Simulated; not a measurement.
Program: an electronic-structure code.

Input file:

```yaml
crystal:
  periodic: [false, false, false]
  atoms:
    - { symbol: Al, position_ang: [0.325844, -0.142421, 0.435062] }
    - { symbol: H, position_ang: [-0.063378, -0.74908, 1.846555] }
    - { symbol: "N", position_ang: [2.022004, 0.111043, -0.025113] }
    - { symbol: H, position_ang: [2.822218, -0.111902, 0.571543] }
    - { symbol: H, position_ang: [2.343272, 0.496986, -0.915953] }
    - { symbol: Cl, position_ang: [-1.167159, 0.395374, -0.972892] }
basis:
  gaussian: { orbitals: def2-SVP }
hamiltonian:
  xc: pbe
neb:
  order_check: false
  images: 9
  f_tol: 0.05
  max_iterations: 8
  spring: -5.0
  final_atoms:
    - { symbol: Al, position_ang: [-0.51706041, -1.05783148, 0.04531748] }
    - { symbol: H, position_ang: [1.61514844, 0.20425552, 1.51499202] }
    - { symbol: "N", position_ang: [2.08682105, 0.24378011, 0.60729977] }
    - { symbol: H, position_ang: [2.3382814, -0.6942744, 0.2823338] }
    - { symbol: H, position_ang: [1.53147711, 0.75088789, -0.09032609] }
    - { symbol: Cl, position_ang: [-0.7718666, 0.55318237, -1.42041498] }
  initial_path:
    images:
      - { positions_ang: [[0.325844, -0.142421, 0.435062], [-0.063378, -0.74908, 1.846555], [2.022004, 0.111043, -0.025113], [2.822218, -0.111902, 0.571543], [2.343272, 0.496986, -0.915953], [-1.167159, 0.395374, -0.972892]] }
      - { positions_ang: [[0.26122323, -0.11572597, 0.34462685], [0.15404404, -0.60430162, 1.76053099], [2.0336099, 0.09029643, 0.0611138], [2.77007161, -0.26951012, 0.48599624], [2.37958996, 0.58473286, -0.70207144], [-1.31573774, 0.31450843, -1.01099444]] }
      - { positions_ang: [[0.19660246, -0.08903095, 0.25419171], [0.37146608, -0.45952324, 1.67450698], [2.04521579, 0.06954985, 0.14734061], [2.71792523, -0.42711825, 0.40044947], [2.41590792, 0.67247971, -0.48818988], [-1.46431648, 0.23364287, -1.04909689]] }
      - { positions_ang: [[0.13198169, -0.06233592, 0.16375656], [0.58888812, -0.31474486, 1.58848298], [2.05682169, 0.04880328, 0.23356741], [2.66577884, -0.58472637, 0.31490271], [2.45222588, 0.76022657, -0.27430832], [-1.61289522, 0.1527773, -1.08719933]] }
      - { positions_ang: [[0.06736092, -0.03564089, 0.07332142], [0.80631017, -0.16996648, 1.50245897], [2.06842758, 0.02805671, 0.31979421], [2.61363246, -0.7423345, 0.22935594], [2.48854383, 0.84797343, -0.06042676], [-1.76147396, 0.07191173, -1.12530178]] }
      - { positions_ang: [[0.00274016, -0.00894587, -0.01711373], [1.02373221, -0.0251881, 1.41643496], [2.08003348, 0.00731013, 0.40602102], [2.56148607, -0.89994262, 0.14380918], [2.52486179, 0.93572029, 0.15345479], [-1.91005271, -0.00895383, -1.16340422]] }
      - { positions_ang: [[-0.10121996, -0.21872299, -0.00462748], [1.14201545, 0.02070063, 1.43614637], [2.08139099, 0.05460413, 0.44627677], [2.51684514, -0.85880898, 0.1715141], [2.32618486, 0.89875381, 0.10469862], [-1.68241548, 0.10347341, -1.21480638]] }
      - { positions_ang: [[-0.20518007, -0.42850011, 0.00785876], [1.2602987, 0.06658935, 1.45585779], [2.08274851, 0.10189812, 0.48653252], [2.4722042, -0.81767533, 0.19921903], [2.12750792, 0.86178733, 0.05594244], [-1.45477826, 0.21590065, -1.26620853]] }
      - { positions_ang: [[-0.30914018, -0.63827724, 0.020345], [1.37858195, 0.11247807, 1.4755692], [2.08410602, 0.14919212, 0.52678827], [2.42756327, -0.77654169, 0.22692395], [1.92883098, 0.82482085, 0.00718626], [-1.22714104, 0.32832789, -1.31761068]] }
      - { positions_ang: [[-0.41310029, -0.84805436, 0.03283124], [1.49686519, 0.1583668, 1.49528061], [2.08546354, 0.19648611, 0.56704402], [2.38292233, -0.73540804, 0.25462888], [1.73015405, 0.78785437, -0.04156991], [-0.99950382, 0.44075513, -1.36901283]] }
      - { positions_ang: [[-0.51706041, -1.05783148, 0.04531748], [1.61514844, 0.20425552, 1.51499202], [2.08682105, 0.24378011, 0.60729977], [2.3382814, -0.6942744, 0.2823338], [1.53147711, 0.75088789, -0.09032609], [-0.7718666, 0.55318237, -1.42041498]] }
```

Launched with:

```bash
$ dft run input.yaml --threads 1 --pin off --max-ram 2048MiB --backend cpu --events-out ev --progress --plain --runs-dir out
```

Question: What happens when this is run?

Answer: The input was rejected before any iteration.

```
Error: invalid value for `neb.spring`: must be finite and > 0; got -5 eV/Å²
```

Cost: the PBE/def2-SVP path search behind this (6 atoms in its input) lasted 0.08 s of wall time on one thread of AMD EPYC 7R43 (Zen 3). The host was shared with other jobs. The program was a development build.
